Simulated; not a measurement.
## Worked example: the step energy

An elementary step of C$_{4}$H$_{10}$FO (charge -1), singlet ([C₃H₇F ([CH3][CH]([CH3])[F]) + CH₃O ([CH3][O])]⁻ → [C₄H₁₀O ([CH3][O][CH]([CH3])[CH3]) + F]⁻; F–C broken or loosened, C–O formed or tightened). “Start” and “end” are the PBE0-D4/def2-TZVPD structures reached by relaxing down either side of its saddle point, with the molecules still in contact.

Computed with an electronic-structure code (basis: def2-TZVPPD and def2-QZVPPD); correlated methods freeze the cores.

Energies in eV:

| quantity | end | start |
| --- | --- | --- |
| Hartree–Fock, triple zeta (X = 3) | -9026.18715 | -9025.70716 |
| Hartree–Fock, quadruple zeta (X = 4) | -9026.56319 | -9026.09287 |
| MP2 correlation, X = 3 | -33.91077 | -33.71556 |
| MP2 correlation, X = 4 | -36.20811 | -36.01327 |
| CCSD(T) correlation, X = 3 | -36.44636 | -36.30691 |

Q: Work out the step energy at the basis limit: extrapolate Hartree–Fock as E(X) = E∞ + A exp(−7.88 √X) and the MP2 correlation as E(X) = E∞ + B X^−2.97 (the exponents that Neese and Valeev fitted for def2-TZVPP and QZVPP, reused here for the diffuse sets), then add CCSD(T) − MP2 in triple zeta.

A: Each step is linear, so take the differences first (end − start): Hartree–Fock -0.47999 (X = 3) and -0.47032 (X = 4); MP2 correlation -0.19521 and -0.19484; CCSD(T) correlation -0.13945.
Two points give E∞ = E(4) + w [E(4) − E(3)], with w = 1/(exp(7.88 (2 − √3)) − 1) = 0.1377 for Hartree–Fock and w = 1/((4/3)^2.97 − 1) = 0.7407 for the correlation.
Hartree–Fock: -0.47032 + 0.1377 × 0.00967 = -0.4690 eV.
MP2 correlation: -0.19484 + 0.7407 × 0.00037 = -0.1946 eV.
CCSD(T) − MP2: -0.13945 − (-0.19521) = 0.0558 eV.
Sum: -0.4690 + (-0.1946) + 0.0558 = -0.6078 eV, or -14.02 kcal/mol. Plain CCSD(T) in triple zeta gives -0.6194 eV, so the larger basis shifts the result by 0.0116 eV.

T1 diagnostic: at most 0.019.

Labels in which every atom is bracketed show which atoms are joined, not bond orders.

For scale, one of the runs: CCSD(T)/def2-TZVPPD, 398 basis functions, launched by `dft run in.yaml --threads 2 --pin off --events-out ev --progress --plain --max-ram 20480MiB --backend cuda --devices 0, --max-vram 18GiB`. Time: 18 s of wall clock on 2 CPU threads and a share of one NVIDIA H100; the host was shared. Peak host memory: 0.92 GiB.
